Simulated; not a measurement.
# CH4BCl: molecular dynamics

The plan is to follow the molecule's vibrations and see whether its bonds hold. The start is relaxed first. Runs: 250 steps of 0.5 fs under a Nosé-Hoover thermostat at 200 K; 250 steps of 0.5 fs under a Langevin thermostat at 400 K. SMILES of the start: CBCl.

All numbers below are computed with an electronic-structure code (RKS revPBE-D4/def2-SVP).

## 1. The starting structure

Bond lengths: B1–C2 1.600 Å, C2–H3 1.110 Å, C2–H4 1.110 Å, C2–H5 1.110 Å, B1–H6 1.190 Å, B1–Cl7 1.860 Å. Angles: B1–C2–H3 109.5°, B1–C2–H4 109.5°, B1–C2–H5 109.5°, H3–C2–H4 109.4°, H3–C2–H5 109.4°, H4–C2–H5 109.4°, C2–B1–H6 120.0°, C2–B1–Cl7 120.0°, H6–B1–Cl7 120.0°.

As a file:

```xyz
7

B     0.0000    0.0000    0.0000
C     0.0000    0.0000    1.6000
H    -0.9996   -0.3092    1.9705
H     0.7676   -0.7111    1.9705
H     0.2320    1.0203    1.9705
H     1.0305    0.0000   -0.5950
Cl   -1.6108    0.0000   -0.9300
```

## 2. Preparing the start

input.yaml reads:

```yaml
crystal:
  periodic: [false, false, false]
  atoms:
    - { symbol: B, position_ang: [0.0, 0.0, 0.0] }
    - { symbol: C, position_ang: [0.0, 0.0, 1.6] }
    - { symbol: H, position_ang: [-0.9996, -0.3092, 1.9705] }
    - { symbol: H, position_ang: [0.7676, -0.7111, 1.9705] }
    - { symbol: H, position_ang: [0.232, 1.0203, 1.9705] }
    - { symbol: H, position_ang: [1.0305, 0.0, -0.595] }
    - { symbol: Cl, position_ang: [-1.6108, 0.0, -0.93] }
basis:
  gaussian: { orbitals: def2-SVP }
hamiltonian:
  xc: revpbe
  dispersion: d4
relax:
  f_tol: 0.02
  max_steps: 40
```

Command:

```bash
$ dft run input.yaml --threads 1 --pin off --max-ram 2048MiB --backend cpu --events-out ev --progress --plain --runs-dir out
```

The log of the run, shortened:

```text
Warning: RAYON_NUM_THREADS=1 ignored (pool sized by the plan → 1); use --threads N
[...]
Functional definition: revPBE
[...]
739 factors; their error is unknown
[...]
mean field -14294.04793582 eV, -525.2965727878 hartree, gradient 5.1e-5 eV, S^2 0.000000; 0 other end points of the search recorded, 0 dependent functions left out
[...]
reference -14294.04797141 eV, -525.2965740954 hartree; 16, 16 occupied and 50, 50 virtual orbitals, 739 factors
relax step   1: F+E_penalty+E_count = -14294.37200895 eV  Δ(F+E_penalty+E_count) = +0.000e0 eV  max|allowed force component| = 1.514e0 eV/Å  Δτ_max = 0.0000 Å  (25 SCF iters, accepted)
[...]
relax step   3: F+E_penalty+E_count = -14294.51275191 eV  Δ(F+E_penalty+E_count) = -2.383e-2 eV  max|allowed force component| = 1.737e-1 eV/Å  Δτ_max = 0.0354 Å  (26 SCF iters, accepted)
[...]
relax step   5: F+E_penalty+E_count = -14294.51518874 eV  Δ(F+E_penalty+E_count) = -2.437e-3 eV  max|allowed force component| = 4.949e-2 eV/Å  Δτ_max = 0.0161 Å  (28 SCF iters, accepted)
[...]
relax step   7: F+E_penalty+E_count = -14294.51651730 eV  Δ(F+E_penalty+E_count) = -5.700e-4 eV  max|allowed force component| = 4.594e-2 eV/Å  Δτ_max = 0.0287 Å  (27 SCF iters, accepted)
[...]
relax step   9: F+E_penalty+E_count = -14294.51687549 eV  Δ(F+E_penalty+E_count) = -1.228e-4 eV  max|allowed force component| = 3.541e-2 eV/Å  Δτ_max = 0.0407 Å  (27 SCF iters, accepted)
[...]
relax step  10: F+E_penalty+E_count = -14294.51692754 eV  Δ(F+E_penalty+E_count) = -5.205e-5 eV  max|allowed force component| = 2.431e-2 eV/Å  Δτ_max = 0.0017 Å  (21 SCF iters, accepted)
[...]
relax step  11: F+E_penalty+E_count = -14294.51697401 eV  Δ(F+E_penalty+E_count) = -4.647e-5 eV  max|allowed force component| = 2.236e-3 eV/Å  Δτ_max = 0.0067 Å  (28 SCF iters, accepted)
739 factors; their error is unknown
[...]
mean field -14294.18750085 eV, -525.3017017078 hartree, gradient 1.3e-5 eV, S^2 0.000000; 1 other end points of the search recorded, 0 dependent functions left out
[...]
reference -14294.18753605 eV, -525.3017030017 hartree; 16, 16 occupied and 50, 50 virtual orbitals, 739 factors
Total energy: -14294.51700922 eV, -525.3138109171 hartree
Atom 0 at    -0.028216     0.019155     0.017547 Å, force    -0.002236     0.000377    -0.000207 eV/Å
Atom 1 at    -0.042504    -0.011653     1.580914 Å, force    -0.000847    -0.000142    -0.001421 eV/Å
Atom 2 at    -1.033681    -0.184291     2.041438 Å, force     0.000359     0.000506    -0.000751 eV/Å
Atom 3 at     0.671474    -0.786109     1.941264 Å, force     0.000312    -0.000212     0.000146 eV/Å
Atom 4 at     0.371441     0.950573     1.960345 Å, force     0.001124    -0.000116     0.000586 eV/Å
Atom 5 at     0.993392     0.171770    -0.625288 Å, force    -0.000398     0.000190     0.000869 eV/Å
Atom 6 at    -1.512206    -0.159445    -0.929720 Å, force     0.001686    -0.000603     0.000778 eV/Å
Dipole moment:     0.109265     0.012973     0.227721 e Å
```

Run time: 18 s. Hardware: 1 thread of Arm Neoverse V1, shared host; peak memory 0.12 GiB.

Step by step:

| step | energy from step 1 (eV) | largest force component (eV/Å) |
| --- | --- | --- |
| 1 | 0.0000 | 1.5135 |
| 2 | -0.1169 | 0.8797 |
| 3 | -0.1407 | 0.1737 |
| 4x | -0.1392 | 0.2783 |
| 5 | -0.1432 | 0.0495 |
| 6 | -0.1439 | 0.0417 |
| 7 | -0.1445 | 0.0459 |
| 8 | -0.1447 | 0.0059 |
| 9 | -0.1449 | 0.0354 |
| 10 | -0.1449 | 0.0243 |
| 11 | -0.1450 | 0.0022 |

Step 1 is the start. 1 step was tried and not accepted (4; marked x where the table lists them).

After: Bond lengths: B1–C2 1.564 Å, C2–H3 1.106 Å, C2–H4 1.113 Å, C2–H5 1.114 Å, B1–H6 1.217 Å, B1–Cl7 1.770 Å. Angles: B1–C2–H3 115.3°, B1–C2–H4 109.4°, B1–C2–H5 108.7°, H3–C2–H4 109.3°, H3–C2–H5 109.0°, H4–C2–H5 104.6°, C2–B1–H6 122.6°, C2–B1–Cl7 121.7°, H6–B1–Cl7 115.7°.

## 3. Run 1

250 steps of 0.5 fs under a Nosé-Hoover thermostat at 200 K, from the relaxed start.

input.yaml reads:

```yaml
crystal:
  periodic: [false, false, false]
  atoms:
    - { symbol: B, position_ang: [-0.028216, 0.019155, 0.017547] }
    - { symbol: C, position_ang: [-0.042504, -0.011653, 1.580914] }
    - { symbol: H, position_ang: [-1.033681, -0.184291, 2.041438] }
    - { symbol: H, position_ang: [0.671474, -0.786109, 1.941264] }
    - { symbol: H, position_ang: [0.371441, 0.950573, 1.960345] }
    - { symbol: H, position_ang: [0.993392, 0.17177, -0.625288] }
    - { symbol: Cl, position_ang: [-1.512206, -0.159445, -0.92972] }
basis:
  gaussian: { orbitals: def2-SVP }
hamiltonian:
  xc: revpbe
  dispersion: d4
md:
  timestep: 0.5
  n_steps: 250
  ensemble: nvt_nose_hoover
  temperature: 200.0
  initial_velocities: maxwell_boltzmann
  seed: 953375
```

Command:

```bash
$ dft run input.yaml --threads 1 --pin off --max-ram 2048MiB --backend cpu --events-out ev --progress --plain --runs-dir out
```

The log of the run, shortened:

```text
Warning: RAYON_NUM_THREADS=1 ignored (pool sized by the plan → 1); use --threads N
[...]
[... 1 set-up line as earlier in the session ...]
[...]
739 factors; their error is unknown
[...]
mean field -14294.18750718 eV, -525.3017019405 hartree, gradient 3.0e-5 eV, S^2 0.000000; 0 other end points of the search recorded, 0 dependent functions left out
[...]
reference -14294.18754233 eV, -525.3017032322 hartree; 16, 16 occupied and 50, 50 virtual orbitals, 739 factors
md step     0: t =     0.00 fs  T =   200.0 K  F+E_penalty+E_count = -14294.51698034 eV  E_kin = 0.129260 eV  conserved = -14294.38772034 eV  (25 SCF iters)
[...]
md step    18: t =     9.00 fs  T =    60.0 K  F+E_penalty+E_count = -14294.42580307 eV  E_kin = 0.038750 eV  conserved = -14294.38716941 eV  (29 SCF iters, 3 dispersion substeps)
[...]
md step    36: t =    18.00 fs  T =    82.9 K  F+E_penalty+E_count = -14294.43992964 eV  E_kin = 0.053593 eV  conserved = -14294.38730960 eV  (26 SCF iters, 3 dispersion substeps)
[...]
md step    54: t =    27.00 fs  T =   135.3 K  F+E_penalty+E_count = -14294.47257092 eV  E_kin = 0.087450 eV  conserved = -14294.38749314 eV  (28 SCF iters, 3 dispersion substeps)
[...]
md step    70: t =    35.00 fs  T =    99.2 K  F+E_penalty+E_count = -14294.44733315 eV  E_kin = 0.064106 eV  conserved = -14294.38722749 eV  (29 SCF iters, 3 dispersion substeps)
md step    71: t =    35.50 fs  T =   100.0 K  F+E_penalty+E_count = -14294.44775104 eV  E_kin = 0.064629 eV  conserved = -14294.38723220 eV  (29 SCF iters, 3 dispersion substeps)
```

## 4. More of the same log: dynamics from the start

Output, continued, shortened:

```text
md step    72: t =    36.00 fs  T =   103.6 K  F+E_penalty+E_count = -14294.45003249 eV  E_kin = 0.066978 eV  conserved = -14294.38727939 eV  (29 SCF iters, 3 dispersion substeps)
[...]
md step    94: t =    47.00 fs  T =   123.5 K  F+E_penalty+E_count = -14294.45989581 eV  E_kin = 0.079820 eV  conserved = -14294.38732609 eV  (28 SCF iters, 3 dispersion substeps)
[...]
md step   116: t =    58.00 fs  T =   154.0 K  F+E_penalty+E_count = -14294.47563734 eV  E_kin = 0.099544 eV  conserved = -14294.38743824 eV  (29 SCF iters, 3 dispersion substeps)
[...]
md step   138: t =    69.00 fs  T =    85.4 K  F+E_penalty+E_count = -14294.42654328 eV  E_kin = 0.055174 eV  conserved = -14294.38722398 eV  (29 SCF iters, 3 dispersion substeps)
[...]
md step   160: t =    80.00 fs  T =    50.0 K  F+E_penalty+E_count = -14294.39649804 eV  E_kin = 0.032305 eV  conserved = -14294.38711849 eV  (29 SCF iters, 3 dispersion substeps)
md step   161: t =    80.50 fs  T =    55.0 K  F+E_penalty+E_count = -14294.39964954 eV  E_kin = 0.035550 eV  conserved = -14294.38716717 eV  (29 SCF iters, 3 dispersion substeps)
md step   162: t =    81.00 fs  T =    63.7 K  F+E_penalty+E_count = -14294.40515986 eV  E_kin = 0.041166 eV  conserved = -14294.38722438 eV  (29 SCF iters, 3 dispersion substeps)
```

## 5. The log goes on: dynamics from the start

The log, continued, shortened:

```text
md step   163: t =    81.50 fs  T =    74.6 K  F+E_penalty+E_count = -14294.41208971 eV  E_kin = 0.048233 eV  conserved = -14294.38727898 eV  (29 SCF iters, 3 dispersion substeps)
[...]
md step   181: t =    90.50 fs  T =   111.5 K  F+E_penalty+E_count = -14294.42927415 eV  E_kin = 0.072075 eV  conserved = -14294.38724068 eV  (29 SCF iters, 3 dispersion substeps)
[...]
md step   199: t =    99.50 fs  T =   129.3 K  F+E_penalty+E_count = -14294.43376672 eV  E_kin = 0.083561 eV  conserved = -14294.38722880 eV  (29 SCF iters, 3 dispersion substeps)
[...]
md step   217: t =   108.50 fs  T =   138.6 K  F+E_penalty+E_count = -14294.43285763 eV  E_kin = 0.089590 eV  conserved = -14294.38734807 eV  (29 SCF iters, 3 dispersion substeps)
[...]
md step   250: t =   125.00 fs  T =   125.7 K  F+E_penalty+E_count = -14294.40873785 eV  E_kin = 0.081233 eV  conserved = -14294.38719737 eV  (26 SCF iters, 3 dispersion substeps)
Total energy: -14294.40877329 eV, -525.3098333200 hartree
Atom 0 at    -0.030952     0.118777    -0.017652 Å, force     0.669825    -0.262700     0.957433 eV/Å
Atom 1 at    -0.037461    -0.027927     1.570854 Å, force    -1.125436     0.972722    -0.090435 eV/Å
Atom 2 at    -1.043633     0.162216     2.042425 Å, force     0.279002     0.108358    -0.418991 eV/Å
Atom 3 at     0.130944    -1.064058     1.883706 Å, force     0.575310    -0.560163    -0.006287 eV/Å
Atom 4 at     0.673477     0.661654     2.074992 Å, force     0.202915    -0.303755    -0.065680 eV/Å
Atom 5 at     1.040916     0.356003    -0.589555 Å, force    -0.573600    -0.012858    -0.107533 eV/Å
Atom 6 at    -1.507367    -0.183282    -0.918245 Å, force    -0.028015     0.058396    -0.268508 eV/Å
Dipole moment:     0.056593    -0.012040     0.190027 e Å
```

Run time: 5.8 min. Hardware: 1 thread of Arm Neoverse V1, shared host; peak memory 0.11 GiB.

## 6. What the atoms did

The trajectory, every 10 steps (energies from step 0):

| time (fs) | T (K) | potential energy change (meV/atom) | conserved energy change (meV/atom) |
| --- | --- | --- | --- |
| 0.0 | 200 | 0.0 | 0.00 |
| 5.0 | 80 | 11.1 | 0.05 |
| 10.0 | 95 | 9.8 | 0.04 |
| 15.0 | 119 | 7.6 | 0.05 |
| 20.0 | 74 | 11.9 | 0.08 |
| 25.0 | 129 | 6.9 | 0.05 |
| 30.0 | 90 | 10.6 | 0.08 |
| 35.0 | 99 | 9.9 | 0.07 |
| 40.0 | 84 | 11.5 | 0.06 |
| 45.0 | 118 | 8.6 | 0.05 |
| 50.0 | 115 | 9.1 | 0.04 |
| 55.0 | 97 | 11.0 | 0.05 |
| 60.0 | 168 | 4.8 | 0.02 |
| 65.0 | 73 | 13.9 | 0.04 |
| 70.0 | 137 | 8.2 | 0.03 |
| 75.0 | 149 | 7.7 | 0.05 |
| 80.0 | 50 | 17.2 | 0.09 |
| 85.0 | 145 | 8.8 | 0.05 |
| 90.0 | 109 | 12.7 | 0.08 |
| 95.0 | 100 | 14.1 | 0.09 |
| 100.0 | 117 | 13.1 | 0.09 |
| 105.0 | 123 | 13.1 | 0.06 |
| 110.0 | 141 | 12.0 | 0.06 |
| 115.0 | 100 | 16.4 | 0.09 |
| 120.0 | 171 | 10.5 | 0.07 |
| 125.0 | 126 | 15.5 | 0.07 |

time (fs), T (K) and a bar:
```
      0.0        200 ##############################
      5.5         74 
     11.0        125 ############
     16.5        108 ########
     21.5        102 #######
     27.0        135 ###############
     32.5        111 #########
     38.0        118 ###########
     43.5        108 ########
     49.0        129 #############
     54.5         93 #####
     60.0        168 #######################
     65.0         73 
     70.5        158 ####################
     76.0        139 ################
     81.5         75 
     87.0        153 ###################
     92.5        115 ##########
     98.0        158 ####################
    103.5        126 ############
    108.5        139 ###############
    114.0        101 #######
    119.5        174 ########################
    125.0        126 ############
```

Maxima of the velocity power spectrum (cm⁻¹, relative height; resolution about 530 cm⁻¹): 1270 (100), 3070 (31).

(Continued in part 2 of 2.)
